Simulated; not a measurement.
Ideal-gas functions of C₂H₄O₂S (`O=S1(=O)CC1`) at 800 K and 1 bar, from a frequency run at PBE0-D4/def2-TZVP.

Molar mass 92.12 g/mol, point group C2v (symmetry number 2), electronic degeneracy 1, moments of inertia 75.25, 102.312, 134.559 u Å². Harmonic wavenumbers (cm⁻¹, unscaled): 291, 313, 457, 466, 673, 767, 767, 789, 977, 987, 1027, 1085, 1166, 1228, 1410, 1411, 1433, 3153, 3153, 3251, 3261.

Use S(trans) = R[1.5 ln M + 2.5 ln T − 1.1517]; rotational temperatures θ = 24.2544 K / I; S(rot) = R[ln(√π/σ · √(T³/θAθBθC)) + 1.5]; for each mode x = 1.438777 ν̃/T, S = R[x/(eˣ − 1) − ln(1 − e⁻ˣ)] and H = RT x/(eˣ − 1); 1 cm⁻¹ = 0.0119627 kJ/mol; R = 8.31446 J/(mol·K).

Question: By hand: the entropy, in J/(mol·K).

Answer: Translation 185.8. Rotation: θ = 0.3223, 0.2371, 0.1803 K, giving 112.6. Vibration, mode by mode: 13.79, 13.20, 10.18, 10.02, 7.22, 6.27, 6.27, 6.07, 4.62, 4.56, 4.30, 3.96, 3.53, 3.23, 2.50, 2.50, 2.42, 0.19, 0.19, 0.16, 0.16, in all 105.3. Electronic 0.0. Sum 403.7 J/(mol·K).

Question: By hand: H − E and G − E in kJ/mol, counted from the electronic energy.

Answer: Zero-point energy ½ × 28065 × 0.0119627 = 167.9; thermal vibration 49.0; translation, rotation and pV give 4 RT = 26.6. H − E = 243.5 kJ/mol, and G − E = 243.5 − 800 × 403.7/1000 = -79.5 kJ/mol.

Vibration gives 26 % of the entropy.

Wall times of runs on this molecule (9 atoms): PBE0-D4/def2-TZVP relaxation, 12 s; PBE0-D4/def2-TZVP vibrational analysis, 52 s. They ran on one NVIDIA H100 GPU, with 2 threads of AMD EPYC 7R13. The hosts and some GPUs were shared, so the times are rough. The program was a development build.
